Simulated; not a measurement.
Results of PBE-D3(BJ) (plane waves, PAW) for chalcopyrite CuGaS₂.

Numerical settings: plane-wave cutoff 520 eV, 10×10×10 k mesh, Fermi–Dirac smearing 0.01 eV, no spin polarisation, scalar-relativistic PAW data made under PBE.

On both sides of the equilibrium volume: at 18.095 Å³/atom the pressure is 1.79 GPa and the direct gap at Γ 0.942 eV; at 18.834 Å³/atom they are -1.60 GPa and 0.738 eV. The fitted bulk modulus is 84.5 GPa.

**Question.** Work out the volume deformation potential of this gap and its pressure coefficient, in two ways.

**Answer.** a_V = dE_g/d ln V = (0.738 − 0.942)/ln(18.834/18.095) = -5.10 eV. Since dP = −B d ln V, dE_g/dP = −a_V/B = 60 meV/GPa. Straight from the pressures: (0.942 − 0.738)/(1.79 − (-1.60)) = 60 meV/GPa. At this level and over this range the gap at Γ widens under pressure.

Spin–orbit coupling is not included.

The program is a first-principles code.
